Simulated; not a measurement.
Pulling on the C1–O2 bond in CH4O (SMILES CO) (multiplicity 1 held, fragments rigid). Energies count from the point at 1.421 Å.
Geometry at that point (charge 0, multiplicity 1):
```xyz
6

C     -0.630     0.155     0.150
O      0.679    -0.248    -0.229
H     -0.799     0.050     1.228
H     -1.325    -0.502    -0.371
H     -0.846     1.188    -0.143
H      1.317     0.317     0.217
```

Restricted levels (R-, RO-) in cc, def2 and unpolarised 6-31G sets keep to the state of the molecule at rest. Active spaces are followed from a long bond inwards. Curves can end on different states.

Correlated levels freeze the cores.

Programs: an electronic-structure code (Gaussian basis) for Hartree–Fock, density functionals and correlated methods. Each number belongs to the level named beside it.

R-PBE/cc-pVTZ gives 136.33 kcal/mol for the energy at R = 4.546 Å.

Task: Predict the shift from PBE, with its sign, for: R-r2SCAN/cc-pVTZ, R-wB97X-V/cc-pVTZ, R-MP2/cc-pVTZ, R-CCSD(T)/cc-pVTZ, SC-NEVPT2 on CASSCF(4,3)/cc-pVTZ, FIC-MRCISD+Q on CASSCF(4,3)/cc-pVTZ.

Result: R-r2SCAN/cc-pVTZ 9.94; R-wB97X-V/cc-pVTZ 51.46; R-MP2/cc-pVTZ -29.40; R-CCSD(T)/cc-pVTZ -79.27; SC-NEVPT2 on CASSCF(4,3)/cc-pVTZ -29.47; FIC-MRCISD+Q on CASSCF(4,3)/cc-pVTZ -34.57 kcal/mol. 2 of 6 lie above PBE; the widest gap is to R-CCSD(T)/cc-pVTZ. Restricted coupled cluster breaks down on a bond stretched this far: its value, well below both multireference levels, is a failure of the method and not the bond's true energy.

Doubts at one or more of the structures used: a restricted determinant that unrestricted orbitals would lower (R-PBE/cc-pVTZ, R-r2SCAN/cc-pVTZ, R-wB97X-V/cc-pVTZ, R-MP2/cc-pVTZ, R-CCSD(T)/cc-pVTZ); other coupled-cluster roots lie near (R-CCSD(T)/cc-pVTZ); T1 above 0.05 (R-CCSD(T)/cc-pVTZ); active orbitals that take no part (SC-NEVPT2 on CASSCF(4,3)/cc-pVTZ, FIC-MRCISD+Q on CASSCF(4,3)/cc-pVTZ).

The program is an electronic-structure code.
